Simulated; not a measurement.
`FC#CS` + H₂ → `C#CS` + H–F at 500 K and 1 bar (hydrogenolysis of a C–F bond).

Computed with an electronic-structure code on PBE0-D4/def2-TZVP structures; ΔE is electronic, products minus reactants. CCSD(T)/CBS is the MP2 limit (def2-TZVPP, def2-QZVPP) plus CCSD(T) − MP2 in def2-TZVPP, frozen cores. This one scheme is used for every species. Each species was taken in one conformer, which may not be the lowest.

```json
{"species": "`FC#CS`", "CCSD(T)/CBS energy (Eh)": "-574.15429", "H − E (kJ/mol)": "84.4", "S (J/(mol·K))": "325.2"}
{"species": "H₂", "CCSD(T)/CBS energy (Eh)": "-1.17544", "H − E (kJ/mol)": "41.0", "S (J/(mol·K))": "145.5"}
{"species": "`C#CS`", "CCSD(T)/CBS energy (Eh)": "-475.00020", "H − E (kJ/mol)": "98.3", "S (J/(mol·K))": "297.2"}
{"species": "H–F", "CCSD(T)/CBS energy (Eh)": "-100.39570", "H − E (kJ/mol)": "39.4", "S (J/(mol·K))": "188.7"}
```

H − E and S are ideal-gas, rigid-rotor, harmonic terms from PBE0-D4/def2-TZVP, for one conformer and one mirror image of each species. For small species the MP2-based limit differs from directly extrapolated CCSD(T) by up to some mEh (0.8 for H₂); such offsets cancel only in part. 1 Eh = 2625.50 kJ/mol, R = 8.31446 J/(mol·K).

Task: By hand: ΔE, ΔH, ΔS and ΔG.

Result: ΔE = (-475.00020) + (-100.39570) − (-574.15429) − (-1.17544) = -0.06617 Eh = -173.7 kJ/mol. Δ(H − E) = 98.3 + 39.4 − 84.4 − 41.0 = 12.3, so ΔH = -161.4 kJ/mol. ΔS = 297.2 + 188.7 − 325.2 − 145.5 = 15.2 J/(mol·K). ΔG = -161.4 − 500 × (15.2)/1000 = -169.0 kJ/mol.

Task: By hand: the equilibrium constant, and the temperature at which ΔG would vanish if ΔH and ΔS stayed fixed.

Result: log₁₀ K = −ΔG/(RT ln 10) = 17.7. ΔH and −TΔS have one sign here, so there is no such temperature.

ΔH outweighs TΔS. A doubt of 5 kJ/mol in ΔE shifts log₁₀ K by 0.5 here. Other conformers and mirror images would add mixing entropy, several J/(mol·K) or more a flexible species. These are equilibria of isolated gas molecules and say nothing of rates. Largest T1 diagnostic: 0.013 (customary marks: 0.02 for closed shells, 0.045 for open ones).

Wall times of runs on species here (2 to 5 atoms): PBE0-D4/def2-TZVPP single point (4 runs), 0.05 to 1.9 s each; CCSD(T)/def2-QZVPP single point (3 runs), 0.15 s to 2.2 min each; MP2/def2-QZVPP single point, 5.5 s; CCSD(T)/def2-TZVPP single point (4 runs), 0.1 to 15 s each; PBE0-D4/def2-TZVP relaxation (4 runs), 0.15 to 15 s each; PBE0-D4/def2-TZVP vibrational analysis (4 runs), 0.15 to 43 s each. They ran on 2 threads of Arm Neoverse V2 (where recorded). Some hosts were shared, so the times are rough. The program was a development build.
